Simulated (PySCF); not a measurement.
These are PySCF with TPSSh-D3(BJ)/def2-TZVP // PBE0-D3(BJ)/def2-SVP values and carry that method's errors. Isolated molecules, 0 K electronic values unless said otherwise. 

Reference species (SMILES): `N` (neutral, multiplicity 1).

```yaml
HOMO: -6.83 eV
dipole_moment: 1.76 D
HOMO–LUMO gap: 7.56 eV
```

Changed species: `c1ccncc1` (free base pyridine; the reference has free base NH3).

Task: Give the shifts of the HOMO, dipole moment and HOMO–LUMO gap.

Result: the HOMO rises by 0.27 eV, to -6.56 eV; the dipole moment rises by 0.42 D, to 2.18 D; the HOMO–LUMO gap falls by 2.24 eV, to 5.32 eV.
